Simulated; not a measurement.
# BSiH (singlet): from Hartree-Fock to the top rungs at angle Si1–B2–H3 = 180.0°, 6-31G

The task here is to estimate one member of a computed series from the others.

Method: 6-31G, core rule «outside noble gas», up to 6 orbitals frozen; program: unnamed code, Gaussian basis.

The runs, in order: UHF; CCSD(T) on RHF; CCSD(T) on UHF; BCCD(T) on RHF; CISD; CCSDT(Q) on RHF; CCSDT(Q) on UHF; CCSDTQ on RHF; CCSDTQ on UHF; CASSCF and MRCISD+Q, 2 electrons in 2 orbitals; CASSCF and NEVPT2, 2 electrons in 2 orbitals; CASSCF and MRCISD+Q, 8 electrons in 9 orbitals; CASSCF and NEVPT2, 8 electrons in 9 orbitals; Full CI.

11 further runs of the same task are left out: 1 for a mislabelled method, 6 that didn't finish, 4 set aside as unsound or not needed.

**The system**

The geometry derives from a PBE0/def2-TZVP stationary point (not a proven minimum). One angle is set to the value named; bond lengths are kept.

3 atoms, charge 0, spin multiplicity 1.

Atoms are counted from 1 here; the program's logs count them from 0.

Bond lengths: Si1–B2 1.895 Å, B2–H3 1.186 Å. Angles: Si1–B2–H3 180.0°.

Set-up of the first run:

in.yaml reads:

```yaml
crystal:
  periodic: [false, false, false]
  atoms:
    - {symbol: Si, position_ang: [0.000000, 0.000000, 1.658754]}
    - {symbol: B, position_ang: [0.000000, 0.000000, -0.236394]}
    - {symbol: H, position_ang: [0.000000, 0.000000, -1.422360]}
basis:
  gaussian: {orbitals: 6-31G}
magnetization: {spin_polarized: true, initial_magnetization: 0}
hamiltonian: {xc: hf}
output: {orbitals: {seedname: orbitals}}
```

On the command line:

```bash
$ dft run in.yaml --threads 1 --pin off --events-out ev --progress --plain --max-ram 2393MiB
```

Among the steps run: UHF; CCSD(T) on RHF; CCSD(T) on UHF; BCCD(T) on RHF; CISD; CCSDT(Q) on RHF; CCSDT(Q) on UHF; CCSDTQ on RHF; CCSDTQ on UHF; CASSCF and MRCISD+Q, 2 electrons in 2 orbitals; CASSCF and NEVPT2, 2 electrons in 2 orbitals; CASSCF and MRCISD+Q, 8 electrons in 9 orbitals; CASSCF and NEVPT2, 8 electrons in 9 orbitals; Full CI.

One table of the session follows, with a row left open; its other results are not shown here.

| method | from FCI (meV) |
| --- | --- |
| RHF | +3286.1 |
| RMP2 | +946.7 |
| CISD | +406.6 |
| RCCSD | +199.0 |
| RCCSD(T) | +107.8 |
| BCCD(T) | +108.9 |
| RCCSDT | +52.5 |
| RCCSDT(Q) | +13.3 |
| RCCSDTQ | +2.3 |
| CASSCF valence | +795.8 |
| NEVPT2 valence | +235.4 |
| MRCISD valence | ? |
| MRCISD+Q valence | +2.8 |
| FCI | 0 |

Estimate the missing values for MRCISD valence.

**Answer.** from FCI (meV): +19.6. In the column «from FCI (meV)» it lies between RCCSDT(Q) (+13.3) and RCCSDT (+52.5).

Among the levels timed on like hardware and quicker than the yardstick, those that no quicker one beats, quickest first: RCCSD(T) (0.18 s, +107.8 meV); RCCSDT(Q) (0.45 s, +13.3 meV); MRCISD+Q valence (2.8 s, +2.8 meV); RCCSDTQ (3.4 s, +2.3 meV). Runs this short are mostly start-up, so their order is noise.

Not comparable, so not listed: CASSCF and MRCISD+Q, 2 electrons in 2 orbitals (they don't share determinant, frozen orbitals or solution with the rows shown, or repeat one).

To keep in mind: The report flags that the cluster equations may have other roots. The yardstick is full CI for this spin, exact in this basis with these frozen cores. Left out of the table: CASSCF pair, NEVPT2 pair (the active space lost an orbital or holds another state than full CI finds). Left out of the table: UHF, UMP2, UCCSD, UCCSD(T), UCCSDT, UCCSDT(Q), UCCSDTQ (another determinant or state than the rows shown). The program flags RCCSDT(Q), RCCSDTQ as in doubt, so those rows may rest on another solution; read them beside their warnings. With 2.1 effectively unpaired electrons against 0 the state is strongly multireference. Of the multireference levels listed MRCISD+Q valence comes nearest in total energy (+2.8 meV), which doesn't show that its space is the better one. Warnings in the runs' records: large difference, other roots, passed over end.

Run times: 14 timed runs behind this (inputs of 3 atoms) took 0.18 to 14 s of wall time each (median 0.65 s), on one thread of AMD EPYC 9R45. Of these: BCCD(T)/6-31G, 0.21 s; CCSD(T)/6-31G (2 runs), 0.18 to 0.84 s each; CCSDT(Q)/6-31G (2 runs), 0.45 to 2.1 s each; CCSDTQ/6-31G (2 runs), 3.4 to 14 s each. This isn't a like-for-like benchmark. The hosts were shared with other jobs. The program was a development build.
